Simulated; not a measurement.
Ideal-gas functions of ClNO at 800 K and 1 bar, from a frequency run at PBE0-D4/def2-TZVP.

Molar mass 65.46 g/mol, point group Cs (symmetry number 1), electronic degeneracy 1, moments of inertia 5.62, 86.526, 92.146 u Å². Harmonic wavenumbers (cm⁻¹, unscaled): 352, 638, 1944.

Use S(trans) = R[1.5 ln M + 2.5 ln T − 1.1517]; rotational temperatures θ = 24.2544 K / I; S(rot) = R[ln(√π/σ · √(T³/θAθBθC)) + 1.5]; for each mode x = 1.438777 ν̃/T, S = R[x/(eˣ − 1) − ln(1 − e⁻ˣ)] and H = RT x/(eˣ − 1); 1 cm⁻¹ = 0.0119627 kJ/mol; R = 8.31446 J/(mol·K).

Question: By hand: the entropy, in J/(mol·K).

Answer: Translation 181.5. Rotation: θ = 4.3157, 0.2803, 0.2632 K, giving 105.4. Vibration, mode by mode: 12.25, 7.61, 1.16, in all 21.0. Electronic 0.0. Sum 307.9 J/(mol·K).

Question: By hand: H − E and G − E in kJ/mol, counted from the electronic energy.

Answer: Zero-point energy ½ × 2934 × 0.0119627 = 17.5; thermal vibration 9.0; translation, rotation and pV give 4 RT = 26.6. H − E = 53.1 kJ/mol, and G − E = 53.1 − 800 × 307.9/1000 = -193.2 kJ/mol.

Vibration gives 7 % of the entropy.

Wall-clock times of runs on this molecule (3 atoms): PBE0-D4/def2-TZVP relaxation, 4.4 s; PBE0-D4/def2-TZVP vibrational analysis, 6.5 s. They ran on 2 threads of AMD EPYC 7R13. The hosts were shared, so the times are rough. The program was a development build.
